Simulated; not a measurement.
Born–Oppenheimer molecular dynamics of CH2S (4 atoms, charge 0, multiplicity 1). It starts from a relaxed structure.

Computed with UKS PBE0-D4/def2-SVP.

| Quantity | Value |
| --- | --- |
| ensemble | NVT, Nosé–Hoover chain |
| time step | 0.5 fs |
| steps asked | 300 |
| set temperature | 2000 K |
| thermostat | time constant 20 fs, chain length 5 |
| seed | 219206 |

First frame:

```xyz
4
Properties=species:S:1:pos:R:3
C -0.079 -0.048 -0.044
S 1.331 0.444 0.546
H -0.968 -0.192 0.591
H -0.229 -0.265 -1.114
```

What does the run give?

All steps were run.

```
steps done                                               : 300
time covered                                             : 150 fs
mean temperature over the second half                    : 1283 K
spread of the potential energy over the second half      : 66.7 meV per atom
mean potential energy of the second half above the start : 88.3 meV per atom
```

The conserved energy wandered by up to 8.3 meV per atom (net 0.1 meV per atom), which is poor conservation. The mean temperature of the second half is 36 % below the set value. A run of 0.15 ps of so small a system gives no equilibrium averages.

What happens to the structure?

The same pairs are bonded in the first frame and the last. Pairs count as bonded within 1.25 times the sum of covalent radii (0.12 Å more for H–H). Another seed would give other details.

How do temperature and energy run in time?


```tsv
time (fs)	T (K)	potential energy less start (eV)	conserved less start (meV/atom)
0.0	2000	0.000	0.00
7.5	1249	0.213	0.06
15.0	402	0.495	2.04
22.5	2356	0.151	0.40
30.0	3163	0.148	-0.49
37.5	396	1.176	3.97
45.0	3958	0.346	-1.37
52.5	3383	0.548	3.54
60.0	1732	0.936	3.95
67.5	2381	0.728	4.06
75.0	445	1.133	3.89
82.5	4068	0.085	0.80
90.0	3334	0.160	-0.48
97.5	466	0.812	2.89
105.0	2258	0.212	-0.28
112.5	2103	0.136	0.32
120.0	370	0.400	1.61
127.5	881	0.161	0.16
135.0	1118	0.023	-0.05
142.5	75	0.272	0.96
150.0	987	0.044	0.14
```

Run time: 4.8 min on 1 thread of Arm Neoverse V2 (shared host), peak memory 0.096 GiB.
